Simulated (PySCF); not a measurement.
Gas-phase reaction: CH₃COOH + 4 C₃H₆ (propylene) → 2 C₂H₅OH + 2 C₅H₈ (cyclic)

Method: PySCF energies plus ideal-gas RRHO corrections (1 bar). The comparison is the NASA 1993 polynomial table, which mixes measured and estimated data. S°(298 K) at PBE0/def2-TZVP differs from the NASA 1993 table for C₂H₅OH (-11 J/mol/K); whether the harmonic model or the table's entry is off was not settled. † marks an energy on the PBE0/def2-TZVP geometry and frequencies; other levels use their own. MP2 freezes the core. 6-31G* has spherical d functions here. All species are closed-shell singlets. No R ln 2 is added for the mirror-image form of C₂H₅OH. MP2 isn't extrapolated to the basis-set limit; its ΔH°(298 K) is -61.0 kJ in def2-SVP and -72.3 kJ in def2-TZVPP. The harmonic model lacks anharmonicity and excited electronic states, which grow with temperature; levels with a mode under 35 cm⁻¹ are left out. Internal rotation in CH₃COOH, C₃H₆ (propylene), C₂H₅OH is treated as a harmonic vibration of one conformer, which makes the entropy rough. The table's entry may be an old estimate for C₅H₈ (cyclic) (not checked at source).

| level | ΔH°(298 K), kJ | minus table | ΔG°(600 K), kJ |
|---|---|---|---|
| table | -48.7 | - | 77.2 |
| BLYP/def2-TZVP† | 61.3 | 110.0 | 200.3 |
| HF/6-31G* | 3.0 | 51.7 | 141.2 |
| HF/def2-TZVP† | 21.5 | 70.2 | 160.5 |
| M06-2X/def2-TZVP† | -44.6 | 4.1 | 94.4 |
| MP2/def2-TZVPP† | -72.3 | -23.6 | 66.7 |
| PBE/def2-TZVP† | -26.5 | 22.2 | 112.5 |
| PBE0/def2-SVP† | -77.3 | -28.6 | 61.7 |
| ωB97M-V/def2-TZVP† | -45.3 | 3.4 | 93.8 |
